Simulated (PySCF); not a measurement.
# H2CO (formaldehyde): levels of theory compared

We compute a comparison of 6 runs (M06-2X/STO-3G, PBE0/STO-3G, UPBE0/STO-3G, MP2/STO-3G, CISD/STO-3G, UCCSD(T)/STO-3G) of H2CO (formaldehyde). 

The results are computed with PySCF 2.14.0.

6 further runs of the same task are left out: 6 set aside as unsound or not needed.

**1. The molecule**

H2CO has 4 atoms, charge 0, and is taken as a singlet. SMILES: `C=O`. The C1–H4 distance was set to 1.330 Å, away from the relaxed value.

Bond lengths: C1–O2 1.195 Å, C1–H3 1.109 Å. Angles: O2–C1–H3 122.0°. A long bond or contact: C1–H4 1.330 Å.

**2. The energy at M06-2X/STO-3G (run 1)**

Contents of job.py:

```python
from pyscf import gto, dft

system = gto.Mole()
system.atom = '''
C      0.025496     0.217711    -0.002460
O      0.720296     0.764311     0.802140
H     -0.516504     0.779611    -0.789660
H     -0.144300    -1.101900    -0.007500
'''
system.charge = 0
system.verbose = 4
system.basis = 'sto-3g'
system.max_memory = 1860
system.build()

mf = dft.RKS(system, xc='m06-2x')
mf.conv_tol = 1e-10
mf.grids.level = 5
mf.kernel()
if not mf.converged:
    mf = mf.newton().run(mf.mo_coeff, mf.mo_occ)

e_tot = mf.e_tot
print(f'total energy: {e_tot:.8f} hartree')
```

The run is started by

```bash
$ OMP_NUM_THREADS=1 python job.py
```

Standard output:

```text
PySCF version 2.14.0

[... 71 lines left out ...]
converged SCF energy = -112.928548733107
total energy: -112.92854873 hartree
```

It took 1.8 s on 1 thread of Arm Neoverse V2, shared host; peak memory 0.17 GiB.

**3. The energy at PBE0/STO-3G (run 2)**

Contents of job.py:

```python
from pyscf import gto, dft

mol = gto.M(
    atom='''
C        0.025496       0.217711      -0.002460
O        0.720296       0.764311       0.802140
H       -0.516504       0.779611      -0.789660
H       -0.144300      -1.101900      -0.007500
''',
    max_memory=1860,
    verbose=3,
    basis='sto-3g',
)

calc0 = dft.RKS(mol)
calc0.xc = 'pbe0'
calc0.conv_tol = 1e-10
calc0.grids.level = 5
calc0.kernel()
if not calc0.converged:
    calc0 = calc0.newton().run(calc0.mo_coeff, calc0.mo_occ)

e_final = calc0.e_tot
print('Final energy', e_final)
```

The run is started by

```bash
$ OMP_NUM_THREADS=1 python job.py
```

Standard output:

```text
converged SCF energy = -112.822841317679
Final energy -112.82284131767912
```

Run time: 1.3 s. Hardware: 1 thread of Arm Neoverse V2, shared host; peak memory 0.17 GiB.

Runs 3 to 5 aren't shown in full; the table further down has their settings and results.

**4. A single-point energy at UCCSD(T)/STO-3G (run 6)**

Contents of job.py:

```python
from pyscf import gto, scf, cc

system = gto.M(
    atom='''
C      0.025496     0.217711    -0.002460
O      0.720296     0.764311     0.802140
H     -0.516504     0.779611    -0.789660
H     -0.144300    -1.101900    -0.007500
''',
    basis='sto-3g',
    max_memory=1860,
    charge=0,
    verbose=3,
)

mf = scf.UHF(system)
mf.conv_tol = 1e-10
mf.kernel()
if not mf.converged:
    mf = mf.newton().run(mf.mo_coeff, mf.mo_occ)
for _ in range(3):
    mo, _, stable, _ = mf.stability(return_status=True)
    if stable:
        break
    mf.kernel(mf.make_rdm1(mo, mf.mo_occ))

mycc = cc.CCSD(mf, frozen=2)
mycc.kernel()
e_t = mycc.ccsd_t()
etot = mycc.e_tot + e_t
print('E(%s) = %.9f' % ('CCSD(T)', etot))
```

The run is started by

```bash
$ OMP_NUM_THREADS=1 python job.py
```

Standard output:

```text
converged SCF energy = -112.323756559179  <S^2> = 3.7214676e-13  2S+1 = 1
<class 'pyscf.scf.uhf.UHF'> wavefunction is stable in the internal stability analysis
E(UCCSD) = -112.4747672580405  E_corr = -0.1510106988610768
UCCSD(T) correction = -0.00282104433113551
E(CCSD(T)) = -112.477588302
```

Run time: 0.62 s. Hardware: 1 thread of Arm Neoverse V2, shared host; peak memory 0.12 GiB.

**5. All runs side by side**

```
run            level  follow instability  integration grid  energy (Eh)  dipole moment (D) of the reference  HOMO energy (eV)  LUMO energy (eV)  wall time
  1    M06-2X/STO-3G                   –                 5  -112.928549                                1.28             -6.46              3.82      1.8 s
  2      PBE0/STO-3G                   –                 5  -112.822841                                1.24             -4.82              2.29      1.3 s
  3     UPBE0/STO-3G                 yes                 5  -112.822841                                1.24             -4.82              2.29      3.6 s
  4       MP2/STO-3G                   –                 –  -112.447251                                1.50             -9.17              7.94     0.52 s
  5      CISD/STO-3G                   –                 –  -112.466829                                1.50             -9.17              7.94     0.48 s
  6  UCCSD(T)/STO-3G                 yes                 –  -112.477588                                1.50             -9.17              7.94     0.62 s
```

**6. Summary of results**

| quantity | value |
| --- | --- |
| run 6: total energy | -112.47759 Eh |
| run 6: dipole moment (Hartree–Fock density) | 1.50 D |
| run 6: HOMO energy (Hartree–Fock orbitals) | -9.17 eV |
| run 6: LUMO energy (Hartree–Fock orbitals) | 7.94 eV |
| run 6: HOMO–LUMO gap (Hartree–Fock orbitals) | 17.12 eV |
| run 6: correlation energy (2 core orbitals frozen) | -153.8 mEh |
| run 6: (T) correction | -2.82 mEh |
| run 6: T1 diagnostic | 0.012 |

Over runs 1, 2, 3 the dipole moment (its size) runs from 1.24 D (PBE0/STO-3G) to 1.28 D (M06-2X/STO-3G). Over runs 1, 2, 3 the HOMO–LUMO gap runs from 7.10 eV (PBE0/STO-3G) to 10.28 eV (M06-2X/STO-3G). Totals of different functionals can't be ranked against each other. In runs 1, 2, 3, 4, 5, 6 the basis is minimal, so the values are rough. All runs together took 8.3 s, the longest 3.6 s.
